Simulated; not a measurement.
# GaAs⁻, doublet: vertical spin and charge gaps

Geometry (PBE0/def2-TZVPD stationary point for this spin):

```xyz
2

Ga    0.0000    0.0000    0.0000
As    0.0000    0.0000    2.2223
```

Basis aug-cc-pVDZ. Only valence electrons are correlated (noble-gas cores and the filled d shells of p-block atoms frozen). Prefix R: restricted or restricted open-shell reference; prefix U: unrestricted. Active spaces: valence = (9e, 8o) chosen from the atoms' valence shells. No spin–orbit coupling is included, and no scalar relativity.

Gaps are energies of the second state less the first, at fixed atoms, for a selection of the levels run; each method lands on the state that its own search finds for that charge and spin.

Unrestricted rows (U, and Kohn–Sham where it breaks symmetry) aren't spin-pure: their determinants' ⟨S²⟩ exceeds S(S+1) by up to 0.17, so they mix in states of higher spin. Coupled cluster chose its determinant by a search with trial CCSD, here up to 0.24 eV above the lowest Hartree–Fock solution of its kind, and MP2 stands on that determinant too. The highest occupied Kohn–Sham level of the anion is positive, up to +0.33 eV, so in those functionals the extra electron is held by the basis alone, which enters their differences from the reference. A value is left out where its run failed or describes another state than the reference as far as symmetry and spin tell, or, spin-broken singlets apart, can't be checked.

Removing an electron, to the triplet: 2.033 eV at UCCSDT(Q).

```
                   level  gap (eV)  error (meV)  ⟨S²⟩ where 0.1 over S(S+1) (first / second)
                    UMP2     1.956          -77                                     0.92 / –
                   UCCSD     1.875         -158                                     0.92 / –
  NEVPT2 (valence space)     1.865         -168                                        – / –
  MRCISD (valence space)     1.907         -126                                        – / –
MRCISD+Q (valence space)     2.016          -17                                        – / –
                     PBE     2.122           89                                        – / –
                  r2SCAN     2.101           68                                        – / –
                    PBE0     2.027           -6                                        – / –
                   B3LYP     2.105           72                                        – / –
                 RPA-PBE     2.174          141                                        – / –
```

In so small a basis the reference is far from its limit while semilocal and hybrid functionals are nearer theirs (RPA and double hybrids share part of the reference's basis error), so the functionals' errors here hold much of the reference's basis and frozen-core error, which can add to them or hide them.

Full CI isn't at hand for all of this; UCCSDT(Q) serves as the reference, and is uncertain by the last step of the cluster series or more. The frozen core follows each run's orbitals, which can shift R against U totals by a few meV for light atoms and by up to 0.1 eV past Ca.

Time and hardware: 69 timed runs behind this (inputs of 2 atoms; 3 unconverged or failed) lasted 6 s to 3.2 min of wall time each (median 30 s), on one thread of Arm Neoverse V2. Of these: PBE0/aug-cc-pVDZ (5 runs), 6 to 38 s each; PBE/aug-cc-pVDZ (4 runs), 11 to 34 s each; r2SCAN/aug-cc-pVDZ (3 runs), 24 to 83 s each; B3LYP/aug-cc-pVDZ (2 runs), 16 to 48 s each; CCSD(T)/aug-cc-pVDZ (8 runs), 28 to 97 s each; CCSDT(Q)/aug-cc-pVDZ (8 runs), 47 s to 3.2 min each. Launch command: `dft run in.yaml --threads 1 --pin off --events-out ev --progress --plain --max-ram 2393MiB`. This isn't a like-for-like benchmark. The hosts were shared, and the program was a development build.
